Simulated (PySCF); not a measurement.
Compound: fumaronitrile, C4H2N2.
Atom-mapped SMILES: `[N:1]#[C:2]/[CH:3]=[CH:4]/[C:5]#[N:6]` (hydrogens: H7 on C3; H8 on C4)

The same species was optimised twice, with GFN2-xTB and with PBE0-D3(BJ)/def2-SVP (PySCF), and the same property calculations (PySCF, gas phase) were run on both structures.

| coordinate | GFN2-xTB | PBE0-D3(BJ)/def2-SVP | change |
| --- | --- | --- | --- |
| C2–C3 (Å) | 1.407 | 1.424 | +0.017 |
| C4–C5 (Å) | 1.407 | 1.424 | +0.017 |
| C5≡N6 (Å) | 1.146 | 1.160 | +0.014 |
| N1≡C2 (Å) | 1.146 | 1.159 | +0.013 |
| C3=C4 (Å) | 1.340 | 1.347 | +0.007 |
| C4–C5–N6 (°) | 179.8 | 179.0 | -0.8 |
| N1–C2–C3 (°) | 179.8 | 179.1 | -0.7 |
| C3–C4–C5 (°) | 122.0 | 122.3 | +0.3 |
| C2–C3–C4 (°) | 122.0 | 122.2 | +0.2 |

Rotational constants: A = 46496, B = 1517, C = 1469 MHz (GFN2-xTB) against A = 46625, B = 1481, C = 1436 MHz (PBE0-D3(BJ)/def2-SVP). Point groups within 0.08 Å: C2h and C2h.

On the GFN2-xTB structure: lowest singlet, TDDFT (eV) 5.40 [B3LYP/def2-SVPD]; lowest triplet, Tamm–Dancoff (eV) 3.12 [B3LYP/def2-SVPD]; isotropic polarisability (au) 60.1 [B3LYP/def2-SVPD]; HOMO (eV) -8.74 [B3LYP/def2-SVPD]; LUMO (eV) -3.42 [B3LYP/def2-SVPD]; HOMO (eV) -8.96 [PBE0/pcSseg-1]; LUMO (eV) -3.21 [PBE0/pcSseg-1]; GIAO shielding of N1/N6 (mean) (ppm) -74.9 [PBE0/pcSseg-1]; GIAO shielding of C2/C5 (mean) (ppm) 66.2 [PBE0/pcSseg-1]; GIAO shielding of C3/C4 (mean) (ppm) 59.2 [PBE0/pcSseg-1].

**Question.** What do these properties become on the PBE0-D3(BJ)/def2-SVP structure?

**Answer.** 
```
                                    property            level  on GFN2-xTB  on PBE0-D3(BJ)/def2-SVP  change
                  lowest singlet, TDDFT (eV)  B3LYP/def2-SVPD         5.40                     5.34   -0.06
           lowest triplet, Tamm–Dancoff (eV)  B3LYP/def2-SVPD         3.12                     3.08   -0.04
               isotropic polarisability (au)  B3LYP/def2-SVPD         60.1                     61.2    +1.1
                                   HOMO (eV)  B3LYP/def2-SVPD        -8.74                    -8.73   +0.01
                                   LUMO (eV)  B3LYP/def2-SVPD        -3.42                    -3.46   -0.04
energy, GFN2-xTB geometry as zero (kcal/mol)  B3LYP/def2-SVPD          0.0                     -1.2    -1.2
                                   HOMO (eV)    PBE0/pcSseg-1        -8.96                    -8.95   +0.01
                                   LUMO (eV)    PBE0/pcSseg-1        -3.21                    -3.24   -0.03
energy, GFN2-xTB geometry as zero (kcal/mol)    PBE0/pcSseg-1          0.0                     -0.3    -0.3
        GIAO shielding of N1/N6 (mean) (ppm)    PBE0/pcSseg-1        -74.9                    -80.7    -5.8
        GIAO shielding of C2/C5 (mean) (ppm)    PBE0/pcSseg-1         66.2                     64.0    -2.2
        GIAO shielding of C3/C4 (mean) (ppm)    PBE0/pcSseg-1         59.2                     56.6    -2.6
```

The heavy atoms differ by 0.025 Å rms after alignment. Among bonds between heavy atoms C2–C3 and C4–C5 change most and about equally (+0.017 Å). Changes are differences of the printed values. Neither structure is proved a minimum here.

Wall times with 8 atoms in the input: PBE0/pcSseg-1 NMR shielding (2 runs), 5.8 to 9.1 s each; TDDFT B3LYP/def2-SVPD (2 runs), 11 to 35 s each; PBE0-D3(BJ)/def2-SVP geometry optimisation, 32 s. They ran on one thread of Intel Xeon Platinum 8259CL (where recorded). Each time covers all that its run computed. Some hosts were shared, so the times are rough.
